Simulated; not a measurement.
# Which isomer of H6NSi2− gives these data?

These gas-phase data were calculated for one isomer of H6NSi2− at PBE0-D3(BJ)/def2-SVPD (harmonic, unscaled wavenumbers; equilibrium rotational constants with average atomic masses):

* rotational constants: 32.63, 2.967, 2.897 GHz
* all wavenumbers above 1500 cm⁻¹: 2100, 2078, 2035, 2020, 2010, 2000

Candidates:

(1) `[NH-][SiH2][SiH3]`, a singlet
(2) `[SiH3][N-][SiH3]`, a singlet
(3) `[SiH2-]N[SiH3]`, a singlet

Task: Which candidate do the data belong to?

Result: Candidate (2). No mode falls between 3250 and 3800 cm⁻¹, where the N–H stretch of (1), (3) would stand.

The same quantities for all candidates:

```tsv
	rotational constants (GHz)	wavenumbers above 1500 cm⁻¹	E above the lowest, PBE0-D3(BJ)/def2-SVPD (kcal/mol)
(1)	16.85, 3.143, 2.834	3567, 2129, 2118, 2097, 2082, 1947	23.0
(2)	32.63, 2.967, 2.897	2100, 2078, 2035, 2020, 2010, 2000	0.0
(3)	24.05, 3.118, 2.934	3603, 2159, 2128, 2103, 1905, 1886	13.4
```

Harmonic stretches to hydrogen usually lie a few per cent above observed fundamentals. Each candidate is one conformer. Programs: an electronic-structure code.

Run times: 6 timed runs behind this (inputs of 9 atoms) took 21 s to 3.1 min of wall time each (median 2.1 min), on 2 threads of Intel Xeon Platinum 8259CL (Skylake/Cascade Lake). The hosts were shared, so the times are rough. The program was a development build.
